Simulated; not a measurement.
Input:

```yaml
crystal:
  periodic: [false, false, false]
  atoms:
    - { symbol: Si, position_ang: [0.0, 0.0, 0.0] }
    - { symbol: C, position_ang: [0.0, 0.0, 2.22] }
    - { symbol: H, position_ang: [-0.9996, -0.3092, 2.5905] }
    - { symbol: H, position_ang: [0.7676, -0.7111, 2.5905] }
    - { symbol: H, position_ang: [0.232, 1.0203, 2.5905] }
    - { symbol: H, position_ang: [1.3768, 0.0, -0.4862] }
    - { symbol: H, position_ang: [-0.6877, 1.1914, -0.4862] }
    - { symbol: H, position_ang: [-0.6877, -1.1914, -0.4862] }
    - { symbol: F, position_ang: [-1.7638, 0.3257, 0.596] }
    - { symbol: H, position_ang: [-1.2268, 0.2266, 1.6943] }
basis:
  gaussian: { orbitals: "6-31G*" }
hamiltonian:
  xc: b3lyp
relax:
  f_tol: 0.15
  max_steps: 25
  restrain:
    - { distance: [0, 8], at: 1.59, k: 30.0 }
    - { distance: [9, 1], at: 1.11, k: 30.0 }
    - { distance: [0, 1], at: 3.07, k: 30.0 }
    - { distance: [9, 8], at: 2.12, k: 30.0 }
```

Launched with:

```bash
$ dft run input.yaml --threads 1 --pin off --max-ram 2048MiB --backend cpu --events-out ev --progress --plain --runs-dir out
```

Hardware: 1 thread of Arm Neoverse V2, with other jobs on the host.

Roughly how long does this run take, and how much memory?

40 s, with a peak of 0.13 GiB, for 16 ionic steps.
